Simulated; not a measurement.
## A barrier at the coupled-cluster level

Start structure (CH7BS, closed shell), relaxed at PBE0-D4/def2-TZVP:

| atom | x (Å) | y (Å) | z (Å) |
| --- | --- | --- | --- |
| B1 | -0.7385 | 0.0455 | -0.3895 |
| C2 | 0.7834 | 0.0945 | -0.8656 |
| H3 | -1.3883 | -0.9294 | -0.7032 |
| H4 | -1.3839 | 1.0679 | -0.4833 |
| H5 | 0.0377 | 0.7477 | 2.0500 |
| S6 | -0.8356 | -0.1746 | 1.6010 |
| H7 | 0.8102 | 0.2108 | -1.9546 |
| H8 | 1.3445 | 0.9393 | -0.4508 |
| H9 | 1.3427 | -0.8200 | -0.6388 |
| H10 | 0.0280 | -1.1817 | 1.8348 |

The step: CH₅B ([BH2][CH3]) + H₂S → BH₃S ([BH2][SH]) + CH₄; bonds formed: C2–H5; dative contacts that become bonds: B1–S6; bonds broken: B1–C2, H5–S6. Basis: def2-TZVPP and def2-QZVPP; cores frozen in the correlated methods. Extrapolation: Hartree–Fock as exp(−7.88 √X), correlation as X^−2.97. Energies below are by CCSD(T) at an estimated basis limit (MP2 extrapolated from triple and quadruple zeta, plus CCSD(T) − MP2 in triple zeta).

What are the electronic barrier and the energy of the step, from the start structure to the end structure? (An estimate is asked for; the value comes from the calculation.)

By the calculation: Barrier 1.066 eV; step energy -0.696 eV (downhill); reverse barrier, their difference, 1.762 eV. Barrier and step energy count from the start structure, the reverse barrier from the end structure.

The saddle point: One imaginary mode of 948i cm⁻¹.
```
 pair  start (Å)  saddle (Å)  end (Å)
B1–S6       2.00        2.04     1.77
C2–H5       3.08        1.46     1.09
B1–C2       1.60        1.73     3.50
H5–S6       1.35        1.62     3.58
```

Zero-point energy (harmonic, PBE0-D4): ZPE is 2.094 eV at the start and 2.035 eV at the saddle, so the barrier goes from 1.066 to 1.007 eV.

First-order rate constant out of the start structure at 298 K by transition-state theory, with harmonic vibrational free energies alone and no tunnelling: ΔA‡ = 1.018 eV, so k = (kB T/h) exp(−ΔA‡/kB T) ≈ 10^-4 s⁻¹ (an order of magnitude at best: rotation, the number of equivalent paths and anharmonicity are left out).

The T1 diagnostic stays at or below 0.013.

Labels in which every atom is bracketed show which atoms are joined, not bond orders.

For scale, one of the runs: CCSD(T)/def2-TZVPP, 202 basis functions (an equivalent command: `dft run in.yaml --threads 2`). Time: 33 s of wall clock on 2 CPU threads; the host was shared. Peak host memory: 2.7 GiB.
